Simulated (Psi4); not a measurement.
**Two attempts at quartet N2H3**

Aim: a single-point energy of quartet N2H3 at UHF/cc-pCVTZ (sweep point 4).

The calculation is run with Psi4 1.11.

## (1) Starting point

The species is N2H3 (5 atoms), meant as a quartet with charge 0. SMILES of the parent species: `[NH]N`. The shape is that of a GFN2-xTB optimisation. This is one conformer, not always the lowest. That shape belongs to the parent species and isn't relaxed for this state.

Bond lengths: N1–N2 1.335 Å, N1–H3 1.020 Å, N2–H4 1.011 Å, N2–H5 1.017 Å. Angles: N1–N2–H4 112.8°, N1–N2–H5 121.7°, N2–N1–H3 109.8°, H4–N2–H5 116.1°.

## (2) The input as first written

The input, run.py:

```python
import psi4

psi4.set_memory('1600 MB')
psi4.set_num_threads(1)
psi4.core.set_output_file('run.log', False)

geom = psi4.geometry("""
0 4
N     -0.174970    -0.805480     0.447260
N     -0.126270     0.251970    -0.365880
H      0.751750    -0.989150     0.831090
H     -1.043070     0.577800    -0.638700
H      0.592550     0.964850    -0.273770
symmetry c1
""")

options = {'reference': 'uhf', 'puream': True, 'scf_type': 'pk', 'maxiter': 100, 'd_convergence': 1e-06, 'mom_start': 5}
psi4.set_options(options)

E = psi4.energy('scf/cc-pCVTZ', molecule=geom)
print(f'scf/cc-pCVTZ energy: {E:.10f} Eh')
for k, v in sorted(psi4.core.scalar_variables().items()):
    print(f'{k:45s} {v:18.10f}')
```

Launch:

```
$ python run.py
```

run.log:

```text
=> Loading Basis Set <=

    Name: CC-PCVTZ
    Role: ORBITAL
    Keyword: BASIS

         ---------------------------------------------------------
                                   SCF
                              UHF Reference
                        1 Threads,   1525 MiB Core
         ---------------------------------------------------------

  ==> Geometry <==

    Molecular point group: c1
    Full point group: C1

    Geometry (in Angstrom), charge = 0, multiplicity = 4:

[... 88 lines left out ...]
   @UHF iter   1:  -110.30861345718949   -3.68574e-01   2.28687e-03 DIIS/ADIIS
[... 2 lines left out ...]
   @UHF iter   4:  -110.37472160269652   -5.28052e-03   1.84105e-04 DIIS/ADIIS
[... 2 lines left out ...]
   @UHF iter   7:  -110.37689692074488   -2.46113e-04   3.27108e-05 DIIS/MOM
[... 3 lines left out ...]
   @UHF iter  91:  -110.37713364867255   -4.72320e-05   6.51777e-06 DIIS/MOM
[... 2 lines left out ...]
   @UHF iter  94:  -110.37713981933334   -1.26817e-05   6.84244e-06 DIIS/MOM
[... 2 lines left out ...]
   @UHF iter  97:  -110.37713625893311    3.93292e-06   7.23671e-06 DIIS/MOM
[... 2 lines left out ...]
   @UHF iter 100:  -110.37714399535884    3.68966e-06   5.75214e-06 DIIS/MOM
[... 1 line left out ...]
PsiException: Could not converge SCF iterations in 100 iterations.

  Failed to converge.
```

The script printed:

```text
Traceback (most recent call last):
  File "run.py", line 20, in <module>
    E = psi4.energy('scf/cc-pCVTZ', molecule=geom)
psi4.driver.p4util.exceptions.SCFConvergenceError: Could not converge SCF iterations in 100 iterations.
```

Wall time 25 s (1 thread of Intel Xeon 6975P-C (Granite Rapids), shared host); peak memory 0.72 GiB.

## (3) Reading the log

The run stopped without converging.

The telling line is `psi4.driver.p4util.exceptions.SCFConvergenceError: Could not converge SCF iterations in 100 iterations.`. These settings are changed for another try.

## (4) Try two

run.py, as its differences from that of step 2:

```diff
@@ -16,3 +16,3 @@
 
-options = {'reference': 'uhf', 'puream': True, 'scf_type': 'pk', 'maxiter': 100, 'd_convergence': 1e-06, 'mom_start': 5}
+options = {'reference': 'uhf', 'puream': True, 'scf_type': 'pk', 'maxiter': 100, 'd_convergence': 1e-06, 'soscf': True, 'soscf_start_convergence': 0.001}
 psi4.set_options(options)
```

Launch:

```
$ python run.py
```

run.log:

```text
[...]
  Running in c1 symmetry.
[...]
  Nuclear repulsion =   36.700927742292535
[...]
  Multiplicity = 4
[...]
  Nalpha       = 10
  Nbeta        = 7
[...]
    Number of basis functions: 128
[...]
   @UHF iter   1:  -110.30861345718949   -3.68574e-01   2.28687e-03 DIIS/ADIIS
[...]
   @UHF iter  23:  -110.37821459447565   -9.24049e-08   6.87580e-07 SOSCF, nmicro=conv
[...]
   @S^2 Observed:                3.772283771E+00
[...]
    Orbital Energies [Eh]
    ---------------------
    Alpha Occupied:
       1A    -15.761702     2A    -15.676803     3A     -1.439915
       4A     -1.129717     5A     -0.856326     6A     -0.770584
       7A     -0.722423     8A     -0.667201     9A     -0.470876
      10A     -0.110184
    Alpha Virtual:
      11A      0.105949    12A      0.162072    13A      0.339532
      14A      0.423813    15A      0.480502    16A      0.511416
      17A      0.523092    18A      0.529264    19A      0.579205
      20A      0.604708    21A      0.646189    22A      0.668354
      23A      0.680108    24A      0.746173    25A      0.838727
[...]
  @UHF Final Energy:  -110.37821459447565
   => Energetics <=
    Nuclear Repulsion Energy =             36.7009277422925351
    One-Electron Energy =                -220.9253731664568363
    Two-Electron Energy =                  73.8462308296886363
    Total Energy =                       -110.3782145944756508
  UHF NO Occupations:
  HONO-2 :    8  A 1.0000000
  HONO-1 :    9  A 1.0000000
[...]
 Multipole Moments:
 ------------------------------------------------------------------------------------
     Multipole            Electronic (a.u.)      Nuclear  (a.u.)        Total (a.u.)
 ------------------------------------------------------------------------------------
 L = 1.  Multiply by 2.5417464519 to convert [e a0] to [Debye]
 Dipole X            :         -2.1861992            0.6373496           -1.5488496
 Dipole Y            :         -0.6069709            1.1710979            0.5641269
 Dipole Z            :         -0.5062832           -0.1721823           -0.6784655
 Magnitude           :                                                    1.7825514
[...]
```

On the terminal:

```text
scf/cc-pCVTZ energy: -110.3782145945 Eh
CURRENT ENERGY                                   -110.3782145945
CURRENT REFERENCE ENERGY                         -110.3782145945
DD SOLVATION ENERGY                                 0.0000000000
HF KINETIC ENERGY                                 110.5145248621
HF POTENTIAL ENERGY                              -220.8927394565
HF TOTAL ENERGY                                  -110.3782145945
HF VIRIAL RATIO                                     1.9987665850
NUCLEAR REPULSION ENERGY                           36.7009277423
ONE-ELECTRON ENERGY                              -220.9253731665
PCM POLARIZATION ENERGY                             0.0000000000
PE ENERGY                                           0.0000000000
SCF ITERATION ENERGY                             -110.3782145945
SCF ITERATIONS                                     23.0000000000
SCF TOTAL ENERGY                                 -110.3782145945
TWO-ELECTRON ENERGY                                73.8462308297
```

Run time: 59 s. Hardware: 1 thread of Intel Xeon 6975P-C (Granite Rapids), shared host; peak memory 0.72 GiB.

## (5) Outcome

Level: UHF/cc-pCVTZ (sweep point 4).

| quantity | value |
| --- | --- |
| total energy | -110.37821 Eh |
| dipole moment | 4.53 D |
| HOMO energy (highest over α and β) | -3.00 eV |
| LUMO energy (lowest over α and β) | -0.55 eV |
| ⟨S²⟩ | 3.772 |
